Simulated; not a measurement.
in.yaml

```yaml
crystal:
  periodic: [false, false, false]
  atoms:
    - {symbol: In, position_ang: [0.000000, 0.000000, 0.000000]}
    - {symbol: H, position_ang: [1.263100, 0.000000, 1.263100]}
    - {symbol: H, position_ang: [-1.263100, 0.000000, 1.263100]}
    - {symbol: H, position_ang: [-1.263100, 0.000000, -1.263100]}
    - {symbol: H, position_ang: [1.263100, 0.000000, -1.263100]}
basis:
  gaussian: {orbitals: def2-SVPD}
total_charge: -1
hamiltonian: {xc: {name: PBE}}
output: {orbitals: {seedname: orbitals}}
```

```sh
$ dft run in.yaml --threads 1 --pin off --events-out ev --progress --plain --max-ram 2393MiB
```

Question: Roughly how long does this take on 1 thread of Arm Neoverse V2, shared host, and how much host memory?

Answer: 1.1 s wall and 0.19 GiB.

```
609 factors; their error is unknown
mean field evaluation 1: about -5234.1320 eV, gradient 2.4e1 eV
mean field evaluation 2: about -5228.0438 eV, gradient 3.4e1 eV
mean field evaluation 4: about -5235.8821 eV, gradient 1.4e0 eV
mean field evaluation 8: about -5235.8847 eV, gradient 8.0e-2 eV
mean field evaluation 16: about -5231.3280 eV, gradient 1.3e1 eV
mean field -5235.88469587 eV, -192.4152135631 hartree, gradient 1.3e-5 eV, S^2 0.000000; 0 other end points of the search recorded, 0 dependent functions left out
reference -5235.88473905 eV, -192.4152151501 hartree; 13, 13 occupied and 51, 51 virtual orbitals, 609 factors
Total energy: -5235.88473905 eV, -192.4152151501 hartree
```
